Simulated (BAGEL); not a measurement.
# HF/STO-3G (density fitting with cc-pvqz-jkfit) run of C4H11P (SMILES CC(C)(C)P)

What is the energy change on altering one bond length of C4H11P at HF/STO-3G (density fitting with cc-pvqz-jkfit)? 

Program for the calculation: BAGEL 1.2.2.

## (1) The system as given

C4H11P has 16 atoms, charge 0, and is taken as a singlet. SMILES: `CC(C)(C)P`. The coordinates come from a PBE0-D4/def2-TZVP relaxation. This is one conformer, not always the lowest.

Bond lengths: C1–C2 1.523 Å, C2–C3 1.527 Å, C2–C4 1.527 Å, C2–P5 1.872 Å, C1–H6 1.092 Å, C1–H7 1.096 Å, C1–H8 1.092 Å, C3–H9 1.093 Å, C3–H10 1.093 Å, C3–H11 1.095 Å, C4–H12 1.093 Å, C4–H13 1.093 Å, C4–H14 1.095 Å, P5–H15 1.422 Å, P5–H16 1.422 Å. Some angles: C1–C2–C3 110.1°, C1–C2–C4 110.0°, C1–C2–P5 112.6°, C3–C2–C4 109.8°, C3–C2–P5 107.1°, C4–C2–P5 107.1°, C2–C1–H6 111.4°, C2–C1–H7 110.3°, C2–C1–H8 111.4°, C2–C3–H9 111.6°.

## (2) A single-point energy at HF/STO-3G (density fitting with cc-pvqz-jkfit)

Input file calc.json:

```json
{ "bagel" : [

{
  "title" : "molecule",
  "basis" : "sto-3g",
  "df_basis" : "cc-pvqz-jkfit",
  "angstrom" : true,
  "geometry" : [
    { "atom" : "C", "xyz" : [      -0.741780,       0.582300,      -1.051100 ] },
    { "atom" : "C", "xyz" : [       0.035910,      -0.030370,       0.105610 ] },
    { "atom" : "C", "xyz" : [       1.479480,       0.466250,       0.087120 ] },
    { "atom" : "C", "xyz" : [       0.012170,      -1.553500,       0.003740 ] },
    { "atom" : "P", "xyz" : [      -0.680560,       0.421300,       1.774860 ] },
    { "atom" : "H", "xyz" : [      -0.742250,       1.673450,      -0.997130 ] },
    { "atom" : "H", "xyz" : [      -0.290390,       0.293200,      -2.007510 ] },
    { "atom" : "H", "xyz" : [      -1.780850,       0.244920,      -1.055490 ] },
    { "atom" : "H", "xyz" : [       2.060940,       0.041070,       0.909040 ] },
    { "atom" : "H", "xyz" : [       1.529020,       1.555730,       0.165270 ] },
    { "atom" : "H", "xyz" : [       1.962690,       0.177600,      -0.852030 ] },
    { "atom" : "H", "xyz" : [      -1.010560,      -1.939840,       0.019660 ] },
    { "atom" : "H", "xyz" : [       0.562950,      -2.019500,       0.824670 ] },
    { "atom" : "H", "xyz" : [       0.474130,      -1.873090,      -0.936090 ] },
    { "atom" : "H", "xyz" : [      -0.829160,       1.815640,       1.538880 ] },
    { "atom" : "H", "xyz" : [      -2.041750,       0.144830,       1.470480 ] }
  ]
},

{
  "title" : "hf"
},

{
  "title" : "print",
  "file" : "orbitals.molden",
  "orbitals" : true
}

]}
```

Started as:

```
BAGEL_NUM_THREADS=1 BAGEL calc.json > calc.out
```

Standard output:

```text
* using 1 threads per process

  ===============================================================
  ===============================================================

  *** Geometry ***

  { "atom" : "C", "xyz" : [     -1.401761,      1.100388,     -1.986291 ] },
  { "atom" : "C", "xyz" : [      0.067860,     -0.057391,      0.199574 ] },
  { "atom" : "C", "xyz" : [      2.795812,      0.881085,      0.164633 ] },
  { "atom" : "C", "xyz" : [      0.022998,     -2.935690,      0.007068 ] },
  { "atom" : "P", "xyz" : [     -1.286072,      0.796142,      3.353999 ] },
  { "atom" : "H", "xyz" : [     -1.402649,      3.162362,     -1.884303 ] },
  { "atom" : "H", "xyz" : [     -0.548758,      0.554068,     -3.793644 ] },
  { "atom" : "H", "xyz" : [     -3.365319,      0.462832,     -1.994587 ] },
  { "atom" : "H", "xyz" : [      3.894612,      0.077611,      1.717837 ] },
  { "atom" : "H", "xyz" : [      2.889429,      2.939904,      0.312315 ] },
  { "atom" : "H", "xyz" : [      3.708947,      0.335615,     -1.610103 ] },
  { "atom" : "H", "xyz" : [     -1.909682,     -3.665766,      0.037152 ] },
  { "atom" : "H", "xyz" : [      1.063821,     -3.816302,      1.558400 ] },
  { "atom" : "H", "xyz" : [      0.895976,     -3.539627,     -1.768954 ] },
  { "atom" : "H", "xyz" : [     -1.566885,      3.431062,      2.908062 ] },
  { "atom" : "H", "xyz" : [     -3.858348,      0.273689,      2.778804 ] },

  Number of auxiliary basis functions:     1133

  Since a DF basis is specified, we compute 2- and 3-index integrals:
    o Being stored without compression. Storage requirement is 0.015 GB

  Number of basis functions:       40
  Number of electrons      :       50

    * METHOD: MOLECULE                             0.85

  *** RHF ***

  === Nuclear Repulsion ===
   248.0795958961

      * DIIS with orbital gradients will be used.

  === RHF iteration (sto-3g) ===
      0       -492.92416774          0.00624990           0.07
      1       -492.95276718          0.00176988           0.06
      2       -492.95481120          0.00050699           0.06
      3       -492.95498214          0.00003631           0.06
      4       -492.95498347          0.00001054           0.06
      5       -492.95498363          0.00000171           0.06
      6       -492.95498363          0.00000028           0.06
      7       -492.95498363          0.00000004           0.06
      8       -492.95498363          0.00000001           0.06
      9       -492.95498363          0.00000000           0.06
    * SCF iteration converged.

    * Permanent dipole moment:
           (    0.053587,    -0.046742,     0.191997) a.u.

    * METHOD: HF                                   0.77

    * METHOD: PRINT                                0.00

  ===============================================================
```

Run time: 1.8 s. Hardware: 1 thread of AMD EPYC 9R45 (Zen 5), shared host.

## (3) The distorted shape at the same level

Input file job.json:

```json
{ "bagel" : [

{
  "title" : "molecule",
  "basis" : "sto-3g",
  "df_basis" : "cc-pvqz-jkfit",
  "angstrom" : true,
  "geometry" : [
    { "atom" : "C", "xyz" : [       0.089511,       0.852216,      -1.047588 ] },
    { "atom" : "C", "xyz" : [       0.867201,       0.239546,       0.109122 ] },
    { "atom" : "C", "xyz" : [       2.310771,       0.736166,       0.090632 ] },
    { "atom" : "C", "xyz" : [       0.843461,      -1.283584,       0.007252 ] },
    { "atom" : "P", "xyz" : [       0.150731,       0.691216,       1.778372 ] },
    { "atom" : "H", "xyz" : [       0.089041,       1.943366,      -0.993618 ] },
    { "atom" : "H", "xyz" : [       0.540901,       0.563116,      -2.003998 ] },
    { "atom" : "H", "xyz" : [      -1.780850,       0.244920,      -1.055490 ] },
    { "atom" : "H", "xyz" : [       2.892231,       0.310986,       0.912552 ] },
    { "atom" : "H", "xyz" : [       2.360311,       1.825646,       0.168782 ] },
    { "atom" : "H", "xyz" : [       2.793981,       0.447516,      -0.848518 ] },
    { "atom" : "H", "xyz" : [      -0.179269,      -1.669924,       0.023172 ] },
    { "atom" : "H", "xyz" : [       1.394241,      -1.749584,       0.828182 ] },
    { "atom" : "H", "xyz" : [       1.305421,      -1.603174,      -0.932578 ] },
    { "atom" : "H", "xyz" : [       0.002131,       2.085556,       1.542392 ] },
    { "atom" : "H", "xyz" : [      -1.210459,       0.414746,       1.473992 ] }
  ]
},

{
  "title" : "hf"
},

{
  "title" : "print",
  "file" : "orbitals.molden",
  "orbitals" : true
}

]}
```

Started as:

```
BAGEL_NUM_THREADS=1 BAGEL job.json > job.out
```

Standard output:

```text
* using 1 threads per process

  ===============================================================
  ===============================================================

  *** Geometry ***

  { "atom" : "C", "xyz" : [      0.169151,      1.610455,     -1.979654 ] },
  { "atom" : "C", "xyz" : [      1.638772,      0.452676,      0.206211 ] },
  { "atom" : "C", "xyz" : [      4.366724,      1.391152,      0.171270 ] },
  { "atom" : "C", "xyz" : [      1.593910,     -2.425622,      0.013704 ] },
  { "atom" : "P", "xyz" : [      0.284840,      1.306209,      3.360636 ] },
  { "atom" : "H", "xyz" : [      0.168263,      3.672430,     -1.877666 ] },
  { "atom" : "H", "xyz" : [      1.022155,      1.064135,     -3.787007 ] },
  { "atom" : "H", "xyz" : [     -3.365319,      0.462832,     -1.994587 ] },
  { "atom" : "H", "xyz" : [      5.465524,      0.587678,      1.724473 ] },
  { "atom" : "H", "xyz" : [      4.460341,      3.449971,      0.318952 ] },
  { "atom" : "H", "xyz" : [      5.279859,      0.845683,     -1.603467 ] },
  { "atom" : "H", "xyz" : [     -0.338769,     -3.155699,      0.043789 ] },
  { "atom" : "H", "xyz" : [      2.634734,     -3.306235,      1.565037 ] },
  { "atom" : "H", "xyz" : [      2.466888,     -3.029560,     -1.762317 ] },
  { "atom" : "H", "xyz" : [      0.004027,      3.941130,      2.914698 ] },
  { "atom" : "H", "xyz" : [     -2.287436,      0.783756,      2.785441 ] },

  Number of auxiliary basis functions:     1133

  Since a DF basis is specified, we compute 2- and 3-index integrals:
    o Being stored without compression. Storage requirement is 0.015 GB

  Number of basis functions:       40
  Number of electrons      :       50

    * METHOD: MOLECULE                             0.88

  *** RHF ***

  === Nuclear Repulsion ===
   245.4420523029

      * DIIS with orbital gradients will be used.

  === RHF iteration (sto-3g) ===
      0       -492.67681088          0.00936759           0.06
      1       -492.72459569          0.00447778           0.06
      2       -492.73400417          0.00102298           0.06
      3       -492.73470436          0.00015354           0.06
      4       -492.73471690          0.00002953           0.06
      5       -492.73471768          0.00000796           0.06
      6       -492.73471774          0.00000237           0.06
      7       -492.73471774          0.00000067           0.06
      8       -492.73471774          0.00000016           0.06
      9       -492.73471774          0.00000005           0.06
     10       -492.73471774          0.00000001           0.06
     11       -492.73471774          0.00000000           0.06
    * SCF iteration converged.

    * Permanent dipole moment:
           (   -0.228900,    -0.112770,     0.133899) a.u.

    * METHOD: HF                                   0.90

    * METHOD: PRINT                                0.00

  ===============================================================
```

It took 1.9 s on 1 thread of AMD EPYC 9R45 (Zen 5), shared host.

## (4) Outcome

Level: HF/STO-3G (density fitting with cc-pvqz-jkfit).

| quantity | value |
| --- | --- |
| first shape: total energy | -492.95498 Eh |
| first shape: dipole moment | 0.52 D |
| first shape: HOMO energy | -7.46 eV |
| first shape: LUMO energy | 12.31 eV |
| first shape: HOMO–LUMO gap | 19.76 eV |
| distorted shape: total energy | -492.73472 Eh |
| distorted shape: dipole moment | 0.73 D |
| distorted shape: HOMO energy | -7.38 eV |
| distorted shape: LUMO energy | 5.89 eV |
| distorted shape: HOMO–LUMO gap | 13.27 eV |
| energy change with the C1–H8 bond stretched from 1.092 to 1.966 Å | 5.994 eV |

With the C1–H8 bond stretched from 1.092 to 1.966 Å the energy rises by 5.99 eV (138 kcal/mol). The first shape isn't relaxed at this level, so the change isn't measured from a minimum. A restricted reference can't describe the breaking bond well at this length. The minimal basis adds a large error of its own.
